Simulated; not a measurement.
The N1–H2 bond of NH3 (SMILES N) is stretched (multiplicity 1, the rest rigid).
Geometry at rest (charge 0, multiplicity 1):
```csv
atom,x (Å),y (Å),z (Å)
N,0.0004,-0.0009,0.1116
H,-0.5856,-0.7374,-0.2646
H,-0.3489,0.8782,-0.2523
H,0.9319,-0.1345,-0.2646
```

Cores are frozen in the correlated methods.

Codes used: the program. Values without a source in brackets are computed.

FIC-MRCISD+Q on CASSCF(2,2)/cc-pVTZ, total energies (hartree):

```
R (Å)      CASSCF      MRCISD  weight c² of the reference
-----  ----------  ----------  --------------------------
1.014  -56.235894  -56.457011                     0.94168
1.774  -56.124222  -56.332680                     0.94055
3.243  -56.081594  -56.280562                     0.94384
```

Add the Davidson correction (E_MRCISD − E_CASSCF)(1 − c²)/c² and give the energies above the first point at the three levels.


Corrections (hartree): -0.013694, -0.013175, -0.011838. Above the first point (kcal/mol):
- R = 1.774 Å: CASSCF 70.1, MRCISD 78.0, with the correction 78.3
- R = 3.243 Å: CASSCF 96.8, MRCISD 110.7, with the correction 111.9
